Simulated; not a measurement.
# quartet CH4N: levels of theory compared

Wanted: a comparison of 6 runs (UHF/STO-3G, U-wB97X/STO-3G, UB3LYP/STO-3G, UBLYP/STO-3G, UPBE/STO-3G, FCI/STO-3G) of quartet CH4N. 

Program for the calculation: unnamed code.

43 further runs of the same task are left out: 43 set aside as unsound or not needed.

## Step 1: The molecule

CH4N has 6 atoms, charge 0, and is taken as a quartet. SMILES of the parent species: `C[NH]`. The coordinates come from a PBE0-D4/def2-TZVP relaxation. That shape belongs to the parent species and isn't relaxed for this state.

Bond lengths: C1–N2 1.430 Å, C1–H3 1.101 Å, C1–H4 1.091 Å, C1–H5 1.101 Å, N2–H6 1.025 Å. Angles: C1–N2–H6 106.9°, N2–C1–H3 111.4°, N2–C1–H4 110.8°, N2–C1–H5 111.7°, H3–C1–H4 108.5°, H3–C1–H5 105.6°, H4–C1–H5 108.6°.

## Step 2: The energy at UHF/STO-3G (run 1)

molecule.yaml reads:

```yaml
crystal:
  periodic: [false, false, false]
  atoms:
    - {symbol: C, position_ang: [-0.068100, -0.273300, -0.237300]}
    - {symbol: "N", position_ang: [-0.284200, 0.423100, 0.992400]}
    - {symbol: H, position_ang: [-0.267300, 0.373500, -1.106000]}
    - {symbol: H, position_ang: [-0.712900, -1.151300, -0.303700]}
    - {symbol: H, position_ang: [0.978900, -0.597100, -0.342200]}
    - {symbol: H, position_ang: [0.353600, 1.225100, 0.996700]}
basis:
  gaussian: {orbitals: STO-3G}
magnetization: {spin_polarized: true, initial_magnetization: 3}
hamiltonian: {xc: hf}
accuracy: high
```

The run is started by

```console
$ dft run molecule.yaml --threads 1 --pin off --max-ram 2610MiB --events-out events.jsonl --progress --plain --runs-dir runs
```

Output:

```text
Warning: RAYON_NUM_THREADS=1 ignored (pool sized by the plan → 1); use --threads N
Functional definition: HF
  name "HF"
  exchange = exact_x
  correlation = 0
231 factors; integrals over basis functions are off by at most 2.6e-8 eV
mean field evaluation 1: about -2527.3381 eV, gradient 1.1e1 eV
mean field evaluation 2: about -2527.5207 eV, gradient 1.1e1 eV
mean field evaluation 4: about -2529.5996 eV, gradient 2.8e0 eV
mean field evaluation 8: about -2529.8638 eV, gradient 1.8e-1 eV
mean field evaluation 16: about -2529.8624 eV, gradient 1.7e-8 eV
mean field evaluation 32: about -2529.2630 eV, gradient 1.8e0 eV
mean field -2529.86237115 eV, -92.9707273376 hartree, gradient 1.7e-8 eV, S^2 3.762282; 2 other end points of the search recorded, 0 dependent functions left out
reference -2529.86237115 eV, -92.9707273376 hartree; 10, 7 occupied and 4, 7 virtual orbitals, 231 factors
Total energy: -2529.86237115 eV, -92.9707273376 hartree
```

Wall time 0.08 s (1 thread of Intel Xeon 6975P-C (Granite Rapids), shared host).

## Step 3: A single-point energy at U-wB97X/STO-3G (run 2)

in.yaml reads:

```yaml
crystal:
  periodic: [false, false, false]
  atoms:
    - {symbol: C, position_ang: [-0.068100, -0.273300, -0.237300]}
    - {symbol: "N", position_ang: [-0.284200, 0.423100, 0.992400]}
    - {symbol: H, position_ang: [-0.267300, 0.373500, -1.106000]}
    - {symbol: H, position_ang: [-0.712900, -1.151300, -0.303700]}
    - {symbol: H, position_ang: [0.978900, -0.597100, -0.342200]}
    - {symbol: H, position_ang: [0.353600, 1.225100, 0.996700]}
basis:
  gaussian:
    orbitals: STO-3G
magnetization:
  spin_polarized: true
  initial_magnetization: 3
hamiltonian:
  xc: {name: wB97X}
accuracy: high
```

The run is started by

```console
$ dft run in.yaml --threads 1 --pin off --max-ram 2610MiB --events-out events.jsonl --progress --plain --runs-dir runs
```

Output:

```text
Warning: RAYON_NUM_THREADS=1 ignored (pool sized by the plan → 1); use --threads N
Functional definition: wB97X
  name "wB97X"
  parameter omega = 0.3/bohr
  parameter cx = 0.157706
  parameter cx1 = 0.726479
  parameter cx2 = 1.04760
  parameter cx3 = -5.70635
  parameter cx4 = 13.2794
  parameter css1 = -4.33879
  parameter css2 = 18.2308
  parameter css3 = -31.7430
  parameter css4 = 17.2901
  parameter cos1 = 2.37031
  parameter cos2 = -11.3995
  parameter cos3 = 6.58405
  parameter cos4 = -3.78132
  exchange = spin_sum(e_x_unif_sr(omega)*poly(b97_u_x, 1 - cx, cx1, cx2, cx3, cx4)) + cx*exact_x_sr(omega)
      + exact_x_lr(omega)
  correlation = spin_sum(e_c_pw_same_spin*poly(b97_u_same, 1, css1, css2, css3, css4))
      + integral(e_c_pw_opposite_spin*poly(b97_u_opposite, 1, cos1, cos2, cos3, cos4))
231 factors; integrals over basis functions are off by at most 2.6e-8 eV
130 factors; integrals over basis functions are off by at most 1.1e-9 eV
mean field evaluation 1: about -2543.2921 eV, gradient 8.1e0 eV
mean field evaluation 2: about -2543.8428 eV, gradient 5.6e0 eV
mean field evaluation 4: about -2544.1732 eV, gradient 8.7e-1 eV
mean field evaluation 8: about -2544.2235 eV, gradient 2.3e-1 eV
mean field evaluation 16: about -2544.2320 eV, gradient 1.2e-3 eV
mean field evaluation 32: about -2543.3618 eV, gradient 6.2e0 eV
mean field -2544.23204256 eV, -93.4988030218 hartree, gradient 9.7e-8 eV, S^2 3.751775; 2 other end points of the search recorded, 0 dependent functions left out
reference -2544.23204140 eV, -93.4988029792 hartree; 10, 7 occupied and 4, 7 virtual orbitals, 231 factors
Total energy: -2544.23204140 eV, -93.4988029792 hartree
```

Wall time 4.5 s (1 thread of Intel Xeon 6975P-C (Granite Rapids), shared host); peak memory 0.37 GiB.

## Step 4: The energy at UB3LYP/STO-3G (run 3)

molecule.yaml reads:

```yaml
basis:
  gaussian:
    orbitals: STO-3G
crystal:
  periodic: [false, false, false]
  atoms:
    - {symbol: C, position_ang: [-0.068100, -0.273300, -0.237300]}
    - {symbol: N, position_ang: [-0.284200, 0.423100, 0.992400]}
    - {symbol: H, position_ang: [-0.267300, 0.373500, -1.106000]}
    - {symbol: H, position_ang: [-0.712900, -1.151300, -0.303700]}
    - {symbol: H, position_ang: [0.978900, -0.597100, -0.342200]}
    - {symbol: H, position_ang: [0.353600, 1.225100, 0.996700]}
magnetization:
  spin_polarized: true
  initial_magnetization: 3
hamiltonian:
  xc: {name: B3LYP}
accuracy: high
```

The run is started by

```console
$ dft run molecule.yaml --threads 1 --pin off --max-ram 2610MiB --events-out events.jsonl --progress --plain --runs-dir runs
```

Output:

```text
Warning: RAYON_NUM_THREADS=1 ignored (pool sized by the plan → 1); use --threads N
Functional definition: B3LYP
  name "B3LYP"
  parameter a0 = 0.2
  parameter ax = 0.72
  parameter ac = 0.81
  exchange = (1 - a0 - ax)*slater_x + ax*b88_x + a0*exact_x
  correlation = (1 - ac)*vwn_rpa_c + ac*lyp_c
231 factors; integrals over basis functions are off by at most 2.6e-8 eV
mean field evaluation 1: about -2544.2834 eV, gradient 5.4e0 eV
mean field evaluation 2: about -2544.3170 eV, gradient 7.0e0 eV
mean field evaluation 4: about -2544.7666 eV, gradient 4.8e-1 eV
mean field evaluation 8: about -2544.7780 eV, gradient 1.6e-1 eV
mean field evaluation 16: about -2544.7787 eV, gradient 4.6e-5 eV
mean field -2544.77865915 eV, -93.5188908110 hartree, gradient 3.3e-8 eV, S^2 3.752349; 2 other end points of the search recorded, 0 dependent functions left out
reference -2544.77868406 eV, -93.5188917263 hartree; 10, 7 occupied and 4, 7 virtual orbitals, 231 factors
Total energy: -2544.77868406 eV, -93.5188917263 hartree
```

It took 0.93 s on 1 thread of Intel Xeon 6975P-C (Granite Rapids), shared host; peak memory 0.15 GiB.

Runs 4 to 5 aren't shown in full; the table further down has their settings and results.

## Step 5: The energy at FCI/STO-3G (run 6)

run.yaml reads:

```yaml
crystal:
  periodic: [false, false, false]
  atoms:
    - {symbol: C, position_ang: [-0.068100, -0.273300, -0.237300]}
    - {symbol: N, position_ang: [-0.284200, 0.423100, 0.992400]}
    - {symbol: H, position_ang: [-0.267300, 0.373500, -1.106000]}
    - {symbol: H, position_ang: [-0.712900, -1.151300, -0.303700]}
    - {symbol: H, position_ang: [0.978900, -0.597100, -0.342200]}
    - {symbol: H, position_ang: [0.353600, 1.225100, 0.996700]}
basis:
  gaussian: {orbitals: STO-3G}
magnetization: {spin_polarized: true, initial_magnetization: 3}
correlation: {method: fci, frozen_orbitals: {C: 1, H: 0, "N": 1}}
accuracy: high
```

The run is started by

```console
$ dft run run.yaml --threads 1 --pin off --max-ram 2610MiB --events-out events.jsonl --progress --plain --runs-dir runs
```

Output:

```text
Warning: RAYON_NUM_THREADS=1 ignored (pool sized by the plan → 1); use --threads N
[... 4 set-up lines as earlier in the session ...]
231 factors; integrals over basis functions are off by at most 2.6e-8 eV
mean field evaluation 1: about -2527.3381 eV, gradient 1.1e1 eV
mean field evaluation 2: about -2527.5207 eV, gradient 1.1e1 eV
mean field evaluation 4: about -2529.5996 eV, gradient 2.8e0 eV
mean field evaluation 8: about -2529.8638 eV, gradient 1.8e-1 eV
mean field evaluation 16: about -2529.8624 eV, gradient 1.7e-8 eV
mean field -2529.86237115 eV, -92.9707273376 hartree, gradient 1.7e-8 eV, S^2 3.762282; 2 other end points of the search recorded, 0 dependent functions left out
mean field evaluation 32: about -2529.7579 eV, gradient 6.3e-1 eV
2 core orbitals not correlated: weight in the atoms' cores, before any rotation towards them, 1.000 or more for the frozen orbitals, at most 0.000 for the correlated occupied ones
reference -2529.75787294 eV, -92.9668870990 hartree; 8, 5 occupied and 4, 7 virtual orbitals, 231 factors
state -2532.53766176 eV, -93.0690424538 hartree
Total energy: -2532.53766176 eV, -93.0690424538 hartree
```

Run time: 2.3 s. Hardware: 1 thread of Intel Xeon 6975P-C (Granite Rapids), shared host; peak memory 0.13 GiB.

## Step 6: All runs side by side

| run | level | frozen core orbitals | energy (Eh) | ⟨S²⟩ | wall time |
| --- | --- | --- | --- | --- | --- |
| 1 | UHF/STO-3G | – | -92.970727 | 3.762 | 0.08 s |
| 2 | U-wB97X/STO-3G | – | -93.498803 | 3.752 | 4.5 s |
| 3 | UB3LYP/STO-3G | – | -93.518892 | 3.752 | 0.93 s |
| 4 | UBLYP/STO-3G | – | -93.467147 | 3.752 | 0.95 s |
| 5 | UPBE/STO-3G | – | -93.398153 | 3.752 | 0.87 s |
| 6 | FCI/STO-3G | 2 | -93.069042 | – | 2.3 s |

## Step 7: What came out

```
                                          quantity         value
                               run 6: total energy  -93.06904 Eh
run 6: correlation energy (2 core orbitals frozen)    -102.2 mEh
```

In words: Against full CI in this basis: UHF +98.3 mEh. Totals of different functionals can't be ranked against each other. In runs 1, 2, 3, 4, 5, 6 the basis is minimal, so the values are rough. All runs together took 9.6 s, the longest 4.5 s.
